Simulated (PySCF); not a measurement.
# C4H10O (1-methoxypropane) at 5 levels

We compute a comparison of 5 runs (PBE/STO-3G, B3LYP/6-31G*, PBE0/def2-SVP, SVWN5/cc-pVDZ, PBE0/6-311+G**) of C4H10O (1-methoxypropane). The job is set up through a Python script.

Program for the calculation: PySCF 2.14.0.

## 1. The system as given

C4H10O has 15 atoms, charge 0, and is taken as a singlet. SMILES: `CCCOC`. Geometry: relaxed at PBE0-D4/def2-TZVP. This is one conformer, not always the lowest.

Bond lengths: C1–C2 1.519 Å, C2–C3 1.511 Å, C3–O4 1.405 Å, O4–C5 1.398 Å, C1–H6 1.094 Å, C1–H7 1.092 Å, C1–H8 1.091 Å, C2–H9 1.095 Å, C2–H10 1.095 Å, C3–H11 1.101 Å, C3–H12 1.103 Å, C5–H13 1.090 Å, C5–H14 1.100 Å, C5–H15 1.100 Å. Some angles: C1–C2–C3 113.1°, C2–C3–O4 109.3°, C3–O4–C5 112.5°, C1–C2–H9 110.3°, C1–C2–H10 110.2°, C3–C2–H9 107.9°, C3–C2–H10 108.5°, C2–C1–H6 111.0°, C2–C1–H7 111.3°, C2–C1–H8 110.8°.

## 2. Energy and gradient at PBE/STO-3G (run 1)

input.py reads:

```python
import pyscf.grad
from pyscf import gto, dft

mol = gto.Mole()
mol.atom = '''
C       -1.590400      -0.737100      -1.038200
C       -0.374800      -1.300100      -0.322500
C        0.668700      -0.252100      -0.013200
O        0.125100       0.699600       0.865900
C        1.027900       1.722200       1.172200
H       -1.307900      -0.284600      -1.993300
H       -2.325800      -1.517900      -1.244000
H       -2.072400       0.033100      -0.434200
H        0.098500      -2.077200      -0.931700
H       -0.676600      -1.776600       0.615800
H        1.557900      -0.717300       0.440900
H        0.998400       0.242400      -0.942500
H        0.529400       2.412500       1.853400
H        1.931600       1.331000       1.661600
H        1.336500       2.272200       0.271500
'''
mol.charge = 0
mol.basis = 'sto-3g'
mol.max_memory = 1860
mol.verbose = 4
mol.build()

mf = dft.RKS(mol, xc='pbe')
mf.grids.level = 5
mf.conv_tol = 1e-10
mf.kernel()
if not mf.converged:
    mf = mf.newton().run(mf.mo_coeff, mf.mo_occ)

e_tot = mf.e_tot
print('E(%s) = %.9f' % ('PBE', e_tot))
grad = mf.Gradients().kernel()
mf.analyze()
```

On the command line:

```
$ OMP_NUM_THREADS=1 python input.py
```

Output:

```text
PySCF version 2.14.0

[... 99 lines left out ...]
Total Energy =                        -230.414213040263775
[... 9 lines left out ...]
MO #3   energy= -9.75083401941815  occ= 2
[... 7 lines left out ...]
MO #11  energy= -0.390819667994846 occ= 2
[... 7 lines left out ...]
MO #19  energy= -0.250618681234075 occ= 2
[... 7 lines left out ...]
MO #27  energy= 0.400737483765978  occ= 0
[... 7 lines left out ...]
MO #35  energy= 0.492422689515439  occ= 0
[... 53 lines left out ...]
Dipole moment(X, Y, Z, Debye):  0.80765, -0.07597, -0.39882
```

Wall time 32 s (1 thread of Intel Xeon at 2.50GHz (Skylake/Cascade Lake), shared host); peak memory 0.42 GiB.

## 3. Energy and gradient at B3LYP/6-31G(d) (spherical functions) (run 2)

input.py reads:

```python
from pyscf import gto, dft

system = gto.M(
    atom='''
C   -1.590400  -0.737100  -1.038200
C   -0.374800  -1.300100  -0.322500
C    0.668700  -0.252100  -0.013200
O    0.125100   0.699600   0.865900
C    1.027900   1.722200   1.172200
H   -1.307900  -0.284600  -1.993300
H   -2.325800  -1.517900  -1.244000
H   -2.072400   0.033100  -0.434200
H    0.098500  -2.077200  -0.931700
H   -0.676600  -1.776600   0.615800
H    1.557900  -0.717300   0.440900
H    0.998400   0.242400  -0.942500
H    0.529400   2.412500   1.853400
H    1.931600   1.331000   1.661600
H    1.336500   2.272200   0.271500
''',
    charge=0,
    max_memory=1860,
    verbose=3,
    basis='6-31g*',
)

mf = dft.RKS(system, xc='b3lyp')
mf.grids.level = 5
mf.conv_tol = 1e-10
mf.kernel()
if not mf.converged:
    mf = mf.newton().run(mf.mo_coeff, mf.mo_occ)

e_final = mf.e_tot
print('Final energy', e_final)
grad = mf.nuc_grad_method().kernel()
dip = mf.dip_moment()
pop, q = mf.mulliken_pop()
```

On the command line:

```
$ OMP_NUM_THREADS=1 python input.py
```

Output:

```text
converged SCF energy = -233.653744880852
Final energy -233.65374488085203
[... 8 lines left out ...]
Dipole moment(X, Y, Z, Debye):  1.00653,  0.05887, -0.34615
[... 106 lines left out ...]
charge of   14H =      0.12564
```

Run time: 84 s. Hardware: 1 thread of Intel Xeon at 2.50GHz (Skylake/Cascade Lake), shared host; peak memory 0.93 GiB.

Runs 3 to 4 aren't shown in full; the table further down has their settings and results.

## 4. Energy and forces at PBE0/6-311+G(d,p) (run 5)

run.py reads:

```python
import pyscf.grad
from pyscf import gto, dft

molecule = gto.Mole()
molecule.atom = '''
C     -1.590400    -0.737100    -1.038200
C     -0.374800    -1.300100    -0.322500
C      0.668700    -0.252100    -0.013200
O      0.125100     0.699600     0.865900
C      1.027900     1.722200     1.172200
H     -1.307900    -0.284600    -1.993300
H     -2.325800    -1.517900    -1.244000
H     -2.072400     0.033100    -0.434200
H      0.098500    -2.077200    -0.931700
H     -0.676600    -1.776600     0.615800
H      1.557900    -0.717300     0.440900
H      0.998400     0.242400    -0.942500
H      0.529400     2.412500     1.853400
H      1.931600     1.331000     1.661600
H      1.336500     2.272200     0.271500
'''
molecule.basis = '6-311+g**'
molecule.max_memory = 1860
molecule.verbose = 4
molecule.build()

ks = dft.RKS(molecule)
ks.xc = 'pbe0'
ks.grids.level = 5
ks.conv_tol = 1e-10
ks.kernel()
if not ks.converged:
    ks = ks.newton().run(ks.mo_coeff, ks.mo_occ)

e_final = ks.e_tot
print('Final energy', e_final)
grad = ks.Gradients().kernel()
ks.analyze()
```

On the command line:

```
$ OMP_NUM_THREADS=1 python run.py
```

Output:

```text
PySCF version 2.14.0

[... 124 lines left out ...]
MO #20  energy= -0.329112507821731 occ= 2
[... 29 lines left out ...]
MO #50  energy= 0.283728167736646  occ= 0
[... 29 lines left out ...]
MO #80  energy= 0.956662206000505  occ= 0
[... 29 lines left out ...]
MO #110 energy= 1.77830616441487   occ= 0
[... 29 lines left out ...]
MO #140 energy= 2.74389172013776   occ= 0
[... 29 lines left out ...]
MO #170 energy= 50.0621122031102   occ= 0
[... 188 lines left out ...]
Dipole moment(X, Y, Z, Debye):  1.12723,  0.01826, -0.42709
```

Run time: 3.8 min. Hardware: 1 thread of Intel Xeon at 2.50GHz (Skylake/Cascade Lake), shared host; peak memory 2.3 GiB.

## 5. The series

| run | level | energy (Eh) | dipole moment (D) | HOMO energy (eV) | LUMO energy (eV) | wall time |
| --- | --- | --- | --- | --- | --- | --- |
| 1 | PBE/STO-3G | -230.414213 | 0.90 | -1.99 | 7.14 | 32 s |
| 2 | B3LYP/6-31G* (spherical functions) | -233.653745 | 1.07 | -6.80 | 2.49 | 84 s |
| 3 | PBE0/def2-SVP | -233.206208 | 1.14 | -7.22 | 1.90 | 2 min |
| 4 | SVWN5/cc-pVDZ | -231.599478 | 0.92 | -5.57 | 0.90 | 89 s |
| 5 | PBE0/6-311+G** | -233.440727 | 1.21 | -7.38 | 0.44 | 3.8 min |

## 6. Summary of results

| quantity | value |
| --- | --- |
| run 5: total energy | -233.44073 Eh |
| run 5: dipole moment | 1.21 D |
| run 5: HOMO energy | -7.38 eV |
| run 5: LUMO energy | 0.44 eV |
| run 5: HOMO–LUMO gap | 7.82 eV |
| run 5: largest force on an atom | 0.087 eV/Å |

What this shows: The dipole moment (its size) runs from 0.90 D (PBE/STO-3G) to 1.21 D (PBE0/6-311+G**). The two ends differ in method and basis. The HOMO–LUMO gap runs from 6.47 eV (SVWN5/cc-pVDZ) to 9.29 eV (B3LYP/6-31G*). Totals of different functionals can't be ranked against each other. In run 1 the basis is minimal, so the values are rough. All runs together took 9.3 min, the longest 3.8 min.
